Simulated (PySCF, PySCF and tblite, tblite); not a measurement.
# C3H9N: conformers and averaged spectra, part 2 of 4

PySCF and tblite. Atoms count from 0. Earlier steps stand in the parts before.

## 7. Shieldings, conformer 4: PBE0/pcSseg-1 in chloroform

What the job is given:

```
{"job": {"xc": "PBE0", "basis": "pcSseg-1", "solvent": "chloroform", "kind": "nmr", "pop": false}, "charge": 0, "multiplicity": 1}
C     -1.491991     0.050858    -0.550784
C     -0.381095    -0.774252     0.085113
C      0.774375     0.106816     0.557294
N      1.374641     0.796797    -0.574144
H     -2.270454    -0.595863    -0.948945
H     -1.083337     0.653372    -1.356903
H     -1.936994     0.717395     0.184257
H     -0.000623    -1.495319    -0.642755
H     -0.770882    -1.333642     0.938164
H      0.393844     0.870426     1.241993
H      1.495908    -0.516898     1.115165
H      1.762944     0.122397    -1.226120
H      2.129274     1.398400    -0.263555
```

What it wrote:

```text
coarse grid: 9904 points
cycle   1  E = -174.1880702336  dE =  1.877e-01  |g| = 4.105e-01  |ddm| = 2.889e+00
cycle   2  E = -174.1757948583  dE =  1.228e-02  |g| = 4.837e-01  |ddm| = 7.236e-01
cycle   3  E = -174.2304788532  dE = -5.468e-02  |g| = 3.037e-02  |ddm| = 3.891e-01
cycle   4  E = -174.2306148367  dE = -1.360e-04  |g| = 1.481e-02  |ddm| = 2.869e-02
cycle   5  E = -174.2306598014  dE = -4.496e-05  |g| = 3.854e-03  |ddm| = 1.317e-02
cycle   6  E = -174.2306630780  dE = -3.277e-06  |g| = 4.033e-04  |ddm| = 2.909e-03
final grid: 92968 points
cycle   7  E = -174.2522154769  dE = -2.379e-05  |g| = 8.018e-03  |ddm| = 1.819e-02
cycle   8  E = -174.2522094375  dE =  6.039e-06  |g| = 9.563e-03  |ddm| = 1.350e-02
cycle   9  E = -174.2522313590  dE = -2.192e-05  |g| = 3.833e-04  |ddm| = 7.297e-03
cycle  10  E = -174.2522313841  dE = -2.508e-08  |g| = 1.749e-04  |ddm| = 3.788e-04
cycle  11  E = -174.2522313903  dE = -6.230e-09  |g| = 2.821e-05  |ddm| = 1.342e-04
cycle  12  E = -174.2522313905  dE = -1.652e-10  |g| = 5.877e-06  |ddm| = 2.668e-05
converged SCF energy = -174.2522313905

GIAO shielding tensors (ppm)
atom      isotropic    diamagn.    paramagn.     s11        s22        s33       span
  0 C      174.171     247.260     -73.089    158.292    176.019    188.202     29.910
  1 C      158.076     246.917     -88.841    151.667    153.326    169.236     17.569
  2 C      139.196     244.801    -105.605    125.235    139.414    152.938     27.703
  3 N      234.399     314.925     -80.526    187.791    249.202    266.204     78.414
  4 H       30.758      28.991       1.767     26.214     28.301     37.758     11.545
  5 H       29.741      29.986      -0.245     24.392     30.272     34.559     10.168
  6 H       31.083      29.932       1.151     27.047     28.549     37.653     10.606
  7 H       30.438      31.298      -0.859     26.355     29.052     35.907      9.552
  8 H       30.144      30.664      -0.520     25.528     28.512     36.392     10.864
  9 H       29.210      30.721      -1.511     25.413     27.962     34.256      8.843
 10 H       28.258      30.112      -1.855     22.579     27.697     34.497     11.918
 11 H       31.636      31.375       0.260     24.761     29.480     40.666     15.905
 12 H       30.699      30.057       0.643     23.162     27.471     41.464     18.301
```

Run time: 6.6 s. Hardware: 1 thread of Arm Neoverse V1, shared host; peak memory 0.59 GiB.

Key values: HOMO -6.68 eV, LUMO 1.65 eV; dipole 1.65 D.

## 8. Shieldings, conformer 5: PBE0/pcSseg-1 in chloroform

What the job is given:

```
{"job": {"xc": "PBE0", "basis": "pcSseg-1", "solvent": "chloroform", "kind": "nmr", "pop": false}, "charge": 0, "multiplicity": 1}
C     -1.383085    -0.346674     0.417536
C     -0.583649     0.625038    -0.443625
C      0.926275     0.503159    -0.235113
N      1.432780    -0.721703    -0.834940
H     -2.449284    -0.180579     0.282147
H     -1.146682    -0.208635     1.471322
H     -1.166458    -1.376773     0.144802
H     -0.883683     1.646977    -0.203206
H     -0.799655     0.443612    -1.497142
H      1.424171     1.336622    -0.739621
H      1.148173     0.582987     0.843958
H      1.036404    -1.530123    -0.367823
H      2.440305    -0.773422    -0.732606
```

What it wrote:

```text
coarse grid: 9904 points
cycle   1  E = -174.1887947099  dE =  1.839e-01  |g| = 4.061e-01  |ddm| = 2.888e+00
cycle   2  E = -174.1782956270  dE =  1.050e-02  |g| = 4.721e-01  |ddm| = 7.024e-01
cycle   3  E = -174.2301818706  dE = -5.189e-02  |g| = 3.131e-02  |ddm| = 3.726e-01
cycle   4  E = -174.2303344707  dE = -1.526e-04  |g| = 1.390e-02  |ddm| = 2.792e-02
cycle   5  E = -174.2303730555  dE = -3.858e-05  |g| = 4.249e-03  |ddm| = 1.237e-02
cycle   6  E = -174.2303770645  dE = -4.009e-06  |g| = 4.023e-04  |ddm| = 3.289e-03
final grid: 92968 points
cycle   7  E = -174.2518814244  dE = -2.943e-05  |g| = 7.973e-03  |ddm| = 2.095e-02
cycle   8  E = -174.2518761167  dE =  5.308e-06  |g| = 9.336e-03  |ddm| = 1.314e-02
cycle   9  E = -174.2518971650  dE = -2.105e-05  |g| = 3.510e-04  |ddm| = 7.044e-03
cycle  10  E = -174.2518971845  dE = -1.950e-08  |g| = 1.788e-04  |ddm| = 3.525e-04
cycle  11  E = -174.2518971910  dE = -6.532e-09  |g| = 3.012e-05  |ddm| = 1.318e-04
cycle  12  E = -174.2518971912  dE = -1.896e-10  |g| = 6.442e-06  |ddm| = 2.806e-05
converged SCF energy = -174.2518971912

GIAO shielding tensors (ppm)
atom      isotropic    diamagn.    paramagn.     s11        s22        s33       span
  0 C      173.607     248.008     -74.401    156.395    176.289    188.138     31.743
  1 C      157.968     246.375     -88.407    145.905    156.291    171.708     25.803
  2 C      138.558     245.233    -106.675    127.057    137.859    150.758     23.701
  3 N      234.741     315.787     -81.046    202.480    243.260    258.484     56.004
  4 H       30.505      29.080       1.425     25.947     27.881     37.688     11.741
  5 H       31.089      30.530       0.558     27.194     28.678     37.395     10.200
  6 H       30.546      30.904      -0.358     25.925     29.966     35.748      9.822
  7 H       30.121      30.481      -0.360     24.982     28.915     36.465     11.483
  8 H       30.275      30.387      -0.112     26.391     28.664     35.769      9.379
  9 H       28.745      29.886      -1.141     23.966     28.080     34.190     10.224
 10 H       28.755      31.081      -2.326     24.142     27.892     34.231     10.089
 11 H       30.882      32.479      -1.598     22.934     30.754     38.957     16.024
 12 H       30.653      30.189       0.464     23.309     27.158     41.492     18.183
```

Wall time 6.6 s (1 thread of Arm Neoverse V1, shared host); peak memory 0.59 GiB.

Key values: HOMO -6.73 eV, LUMO 1.60 eV; dipole 1.53 D.

## 9. Couplings, conformer 1: B3LYP/pcJ-1

What the job is given:

```
{"job": {"xc": "B3LYP", "basis": "pcJ-1", "kind": "j"}, "charge": 0, "multiplicity": 1}
C      1.724778    -0.122722    -0.091372
C      0.340387     0.127238     0.491609
C     -0.766566    -0.117213    -0.543106
N     -2.117067     0.101231    -0.056397
H      1.812228    -1.151006    -0.435280
H      2.494086     0.056943     0.656230
H      1.905569     0.537029    -0.937173
H      0.274870     1.159232     0.848671
H      0.180164    -0.532180     1.349706
H     -0.616073     0.544955    -1.400578
H     -0.709566    -1.149432    -0.900485
H     -2.307228    -0.510770     0.730931
H     -2.219972     1.057181     0.269516
```

What it wrote:

```text
coarse grid: 9904 points
cycle   1  E = -174.4159471124  dE =  1.394e-01  |g| = 4.837e-01  |ddm| = 2.520e+00
cycle   2  E = -174.3883859074  dE =  2.756e-02  |g| = 6.039e-01  |ddm| = 9.531e-01
cycle   3  E = -174.4735684774  dE = -8.518e-02  |g| = 3.826e-02  |ddm| = 5.182e-01
cycle   4  E = -174.4737209383  dE = -1.525e-04  |g| = 2.356e-02  |ddm| = 3.746e-02
cycle   5  E = -174.4738325078  dE = -1.116e-04  |g| = 5.814e-03  |ddm| = 2.052e-02
cycle   6  E = -174.4738397485  dE = -7.241e-06  |g| = 6.439e-04  |ddm| = 4.877e-03
final grid: 92968 points
cycle   7  E = -174.5049202681  dE = -7.521e-05  |g| = 6.688e-03  |ddm| = 1.828e-02
cycle   8  E = -174.5049144697  dE =  5.798e-06  |g| = 8.321e-03  |ddm| = 1.160e-02
cycle   9  E = -174.5049311474  dE = -1.668e-05  |g| = 2.601e-04  |ddm| = 6.471e-03
cycle  10  E = -174.5049311500  dE = -2.595e-09  |g| = 2.147e-04  |ddm| = 2.942e-04
cycle  11  E = -174.5049311593  dE = -9.329e-09  |g| = 3.723e-05  |ddm| = 1.655e-04
cycle  12  E = -174.5049311596  dE = -2.771e-10  |g| = 8.363e-06  |ddm| = 3.635e-05
converged SCF energy = -174.5049311596

Indirect spin-spin couplings (Hz)
  i      j    bonds     total        FC       PSO       DSO        SD
  0 C    1 C    1     32.429    32.501    -0.237     0.165         -
  0 C    2 C    2      0.627     0.812    -0.193     0.007         -
  0 C    3 N    3     -0.206    -0.292     0.068     0.031    -0.013
  0 C    4 H    1    131.223   129.357     1.264     0.602         -
  0 C    5 H    1    131.849   129.995     1.282     0.573         -
  0 C    6 H    1    131.230   129.364     1.264     0.602         -
  0 C    7 H    2     -3.447    -3.444     0.224    -0.226         -
  0 C    8 H    2     -3.444    -3.441     0.224    -0.227         -
  0 C    9 H    3      1.797     1.796     0.005    -0.004         -
  0 C   10 H    3      1.808     1.807     0.004    -0.003         -
  0 C   11 H    4     -0.486    -0.444     0.227    -0.268         -
  0 C   12 H    4     -0.486    -0.444     0.227    -0.269         -
  1 C    2 C    1     32.469    32.903    -0.642     0.208         -
  1 C    3 N    2      1.428     0.937     0.444     0.010     0.038
  1 C    4 H    2     -3.752    -3.801     0.253    -0.203         -
  1 C    5 H    2     -3.122    -3.141     0.242    -0.222         -
  1 C    6 H    2     -3.754    -3.804     0.253    -0.203         -
  1 C    7 H    1    132.643   130.843     0.962     0.838         -
  1 C    8 H    1    132.666   130.867     0.962     0.838         -
  1 C    9 H    2     -0.487    -0.410     0.060    -0.138         -
  1 C   10 H    2     -0.492    -0.415     0.061    -0.138         -
  1 C   11 H    3      1.511     1.526     0.014    -0.030         -
  1 C   12 H    3      1.527     1.542     0.014    -0.029         -
  2 C    3 N    1     -3.861    -3.075     0.037    -0.068    -0.754
  2 C    4 H    3      3.086     3.087    -0.040     0.039         -
  2 C    5 H    3     13.378    13.396     0.401    -0.419         -
  2 C    6 H    3      3.108     3.109    -0.041     0.040         -
  2 C    7 H    2     -3.955    -3.907     0.066    -0.115         -
  2 C    8 H    2     -3.955    -3.907     0.067    -0.115         -
  2 C    9 H    1    140.064   138.703     0.469     0.892         -
  2 C   10 H    1    140.082   138.721     0.469     0.892         -
  2 C   11 H    2     -2.554    -2.588     0.440    -0.406         -
  2 C   12 H    2     -2.550    -2.585     0.441    -0.406         -
  3 N    5 H    4     -0.160    -0.164    -0.110     0.132    -0.018
  3 N    7 H    3     -0.470    -0.524    -0.007     0.037     0.024
  3 N    8 H    3     -0.474    -0.528    -0.007     0.037     0.024
  3 N    9 H    2     -2.838    -2.763    -0.174     0.092     0.007
  3 N   10 H    2     -2.835    -2.759    -0.174     0.092     0.007
  3 N   11 H    1    -66.038   -62.591    -2.978    -0.241    -0.228
  3 N   12 H    1    -66.041   -62.593    -2.978    -0.241    -0.228
  4 H    5 H    2    -13.503   -13.590     2.897    -2.810         -
  4 H    6 H    2    -12.906   -13.004     2.813    -2.715         -
  4 H    7 H    3     15.334    15.446     2.818    -2.929         -
  4 H    8 H    3      4.145     4.256     0.460    -0.571         -
  4 H    9 H    4     -0.324    -0.227     0.470    -0.567         -
  4 H   10 H    4     -0.230    -0.267    -1.238     1.275         -
  5 H    6 H    2    -13.499   -13.586     2.897    -2.810         -
  5 H    7 H    3      3.752     3.877     0.428    -0.553         -
  5 H    8 H    3      3.725     3.850     0.431    -0.557         -
  5 H    9 H    4     -0.488    -0.409     1.474    -1.553         -
  5 H   10 H    4     -0.485    -0.407     1.476    -1.555         -
  5 H   11 H    5     -0.207    -0.136     0.921    -0.993         -
  5 H   12 H    5     -0.208    -0.136     0.920    -0.992         -
  6 H    7 H    3      4.119     4.230     0.463    -0.574         -
  6 H    8 H    3     15.343    15.454     2.818    -2.929         -
  6 H    9 H    4     -0.230    -0.268    -1.239     1.277         -
  6 H   10 H    4     -0.323    -0.226     0.463    -0.560         -
  7 H    8 H    2    -12.120   -12.291     2.365    -2.194         -
  7 H    9 H    3      4.381     4.461     0.349    -0.429         -
  7 H   10 H    3     12.477    12.614     2.736    -2.873         -
  7 H   11 H    4     -0.398    -0.235     0.615    -0.778         -
  7 H   12 H    4     -0.324    -0.301    -1.313     1.290         -
  8 H    9 H    3     12.474    12.610     2.736    -2.873         -
  8 H   10 H    3      4.357     4.437     0.353    -0.433         -
  8 H   11 H    4     -0.324    -0.301    -1.312     1.289         -
  8 H   12 H    4     -0.398    -0.235     0.608    -0.771         -
  9 H   10 H    2    -13.697   -13.765     2.242    -2.174         -
  9 H   11 H    3     16.597    16.733     3.644    -3.780         -
  9 H   12 H    3      3.120     3.260     0.624    -0.764         -
 10 H   11 H    3      3.140     3.279     0.621    -0.761         -
 10 H   12 H    3     16.606    16.742     3.644    -3.780         -
 11 H   12 H    2     -8.420    -9.153     5.184    -4.451         -
```

It took 17 s on 1 thread of Arm Neoverse V1, shared host; peak memory 0.87 GiB.

Key values: HOMO -6.35 eV, LUMO 1.19 eV; dipole 1.38 D.

## 10. Couplings, conformer 2: B3LYP/pcJ-1

What the job is given:

```
{"job": {"xc": "B3LYP", "basis": "pcJ-1", "kind": "j"}, "charge": 0, "multiplicity": 1}
C     -1.403863     0.440878    -0.173207
C     -0.280152    -0.459494    -0.674958
C      0.820140    -0.673467     0.377227
N      1.576479     0.508487     0.746393
H     -1.036608     1.442769     0.042588
H     -1.840320     0.031296     0.735696
H     -2.187209     0.526239    -0.922945
H      0.163887    -0.023324    -1.574306
H     -0.691474    -1.433532    -0.946736
H      0.373671    -1.075373     1.291089
H      1.535550    -1.410081    -0.000696
H      0.964141     1.203585     1.159420
H      2.001368     0.922501    -0.077294
```

What it wrote:

```text
coarse grid: 9904 points
cycle   1  E = -174.4154670938  dE =  1.400e-01  |g| = 4.838e-01  |ddm| = 2.515e+00
cycle   2  E = -174.3850242137  dE =  3.044e-02  |g| = 6.147e-01  |ddm| = 9.567e-01
cycle   3  E = -174.4729691035  dE = -8.794e-02  |g| = 4.694e-02  |ddm| = 5.348e-01
cycle   4  E = -174.4732712966  dE = -3.022e-04  |g| = 2.411e-02  |ddm| = 5.009e-02
cycle   5  E = -174.4733855568  dE = -1.143e-04  |g| = 7.331e-03  |ddm| = 2.255e-02
cycle   6  E = -174.4733971403  dE = -1.158e-05  |g| = 7.005e-04  |ddm| = 5.970e-03
cycle   7  E = -174.4733972410  dE = -1.007e-07  |g| = 2.777e-04  |ddm| = 7.845e-04
final grid: 92968 points
cycle   8  E = -174.5045961835  dE = -7.729e-05  |g| = 6.110e-03  |ddm| = 1.777e-02
cycle   9  E = -174.5045913215  dE =  4.862e-06  |g| = 7.597e-03  |ddm| = 1.050e-02
cycle  10  E = -174.5046051873  dE = -1.387e-05  |g| = 3.541e-04  |ddm| = 5.802e-03
cycle  11  E = -174.5046051978  dE = -1.049e-08  |g| = 2.592e-04  |ddm| = 4.488e-04
cycle  12  E = -174.5046052110  dE = -1.315e-08  |g| = 5.505e-05  |ddm| = 2.116e-04
cycle  13  E = -174.5046052116  dE = -6.081e-10  |g| = 7.278e-06  |ddm| = 4.737e-05
converged SCF energy = -174.5046052116

Indirect spin-spin couplings (Hz)
  i      j    bonds     total        FC       PSO       DSO        SD
  0 C    1 C    1     35.468    35.589    -0.290     0.169         -
  0 C    2 C    2     -0.985    -0.844    -0.144     0.003         -
  0 C    3 N    3      0.381     0.349     0.011     0.007     0.013
  0 C    4 H    1    129.782   127.870     1.272     0.641         -
  0 C    5 H    1    130.889   129.024     1.241     0.625         -
  0 C    6 H    1    132.622   130.774     1.262     0.585         -
  0 C    7 H    2     -2.507    -2.513     0.220    -0.214         -
  0 C    8 H    2     -3.301    -3.264     0.190    -0.227         -
  0 C    9 H    3      4.401     4.352     0.041     0.008         -
  0 C   10 H    3      8.345     8.396     0.412    -0.462         -
  0 C   11 H    4     -0.169    -0.197    -0.208     0.236         -
  1 C    2 C    1     32.238    32.528    -0.497     0.207         -
  1 C    3 N    2      0.393     0.170     0.233     0.010    -0.020
  1 C    4 H    2     -3.886    -3.941     0.245    -0.190         -
  1 C    5 H    2     -3.511    -3.547     0.229    -0.193         -
  1 C    6 H    2     -3.128    -3.138     0.224    -0.215         -
  1 C    7 H    1    132.093   130.269     0.989     0.835         -
  1 C    8 H    1    130.028   128.213     1.009     0.806         -
  1 C    9 H    2     -0.499    -0.467     0.103    -0.135         -
  1 C   10 H    2     -0.085     0.037     0.020    -0.142         -
  1 C   11 H    3      1.034     1.134    -0.030    -0.070         -
  1 C   12 H    3      2.228     2.138     0.111    -0.021         -
  2 C    3 N    1     -3.689    -3.009     0.109    -0.070    -0.718
  2 C    4 H    3      1.922     1.974    -0.022    -0.031         -
  2 C    5 H    3      3.427     3.440    -0.052     0.039         -
  2 C    6 H    3     11.252    11.302     0.377    -0.427         -
  2 C    7 H    2     -3.911    -3.902     0.105    -0.114         -
  2 C    8 H    2     -1.762    -1.728     0.071    -0.105         -
  2 C    9 H    1    139.888   138.515     0.481     0.893         -
  2 C   10 H    1    139.804   138.424     0.515     0.864         -
  2 C   11 H    2     -2.688    -2.704     0.406    -0.390         -
  2 C   12 H    2     -2.442    -2.468     0.425    -0.399         -
  3 N    6 H    4     -0.344    -0.378    -0.119     0.140     0.012
  3 N    7 H    3     -1.006    -0.980    -0.075     0.034     0.016
  3 N    8 H    3     -1.946    -2.044    -0.083     0.204    -0.023
  3 N    9 H    2     -2.906    -2.817    -0.182     0.088     0.005
  3 N   10 H    2     -3.193    -3.152    -0.142     0.091     0.009
  3 N   11 H    1    -66.257   -62.822    -2.930    -0.256    -0.248
  3 N   12 H    1    -66.286   -62.802    -3.002    -0.250    -0.232
  4 H    5 H    2    -12.525   -12.641     2.724    -2.608         -
  4 H    6 H    2    -14.008   -14.111     2.776    -2.673         -
  4 H    7 H    3      4.676     4.777     0.354    -0.454         -
  4 H    8 H    3     16.101    16.216     2.796    -2.910         -
  4 H    9 H    4     -0.369    -0.240     0.513    -0.643         -
  4 H   10 H    4     -0.740    -0.605     1.634    -1.768         -
  5 H    6 H    2    -13.675   -13.760     2.849    -2.764         -
  5 H    7 H    3     14.891    15.000     2.803    -2.911         -
  5 H    8 H    3      3.455     3.573     0.532    -0.650         -
  5 H    9 H    4     -0.230    -0.282    -1.329     1.380         -
  5 H   10 H    4     -0.230    -0.126     1.426    -1.530         -
  6 H    7 H    3      2.918     3.043     0.478    -0.602         -
  6 H    8 H    3      4.675     4.801     0.379    -0.505         -
  6 H    9 H    4     -0.325    -0.245     1.454    -1.533         -
  6 H   10 H    4      1.319     1.376     1.682    -1.739         -
  7 H    8 H    2    -13.580   -13.732     2.436    -2.284         -
  7 H    9 H    3     12.363    12.492     2.738    -2.866         -
  7 H   10 H    3      2.924     3.012     0.415    -0.503         -
  7 H   11 H    4     -0.449    -0.254     0.641    -0.836         -
  7 H   12 H    4     -0.233    -0.244    -1.351     1.363         -
  8 H    9 H    3      1.896     1.972     0.425    -0.501         -
  8 H   10 H    3      3.507     3.590     0.080    -0.163         -
  8 H   11 H    4     -0.782    -0.600     1.728    -1.909         -
  8 H   12 H    4     -0.710    -0.593     1.560    -1.678         -
  9 H   10 H    2    -14.246   -14.301     2.297    -2.242         -
  9 H   11 H    3      3.612     3.752     0.480    -0.621         -
  9 H   12 H    3     16.554    16.686     3.639    -3.771         -
 10 H   11 H    3     17.171    17.308     3.634    -3.770         -
 10 H   12 H    3      2.679     2.832     0.693    -0.846         -
 11 H   12 H    2     -8.105    -8.835     5.110    -4.379         -
```

Run time: 18 s. Hardware: 1 thread of Arm Neoverse V1, shared host; peak memory 0.87 GiB.

In short: HOMO -6.40 eV, LUMO 1.10 eV; dipole 1.36 D.

[end of part 2 of 4]
